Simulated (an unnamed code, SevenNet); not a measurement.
## Al₂CdS₄ (I-4, No. 82): lattice parameter c by level of theory

No measured value is used here.

```
level (code)              value (Å)
------------------------  ---------
SevenNet-l3i5 (SevenNet)     10.303
LDA (unnamed code)                 10.087
PBE (unnamed code)                 10.272
PBE-D4 (unnamed code)              10.109
r²SCAN (unnamed code)              10.165
```

Cutoffs differ between the levels. The unnamed code's density-functional and Hartree–Fock values are scalar-relativistic unless marked +SOC, with PAW data made under PBE.

Machine-learned potentials (SevenNet-l3i5) are trained on DFT data, which may include these solids.

The unnamed code is a quantum-chemistry and plane-wave program.
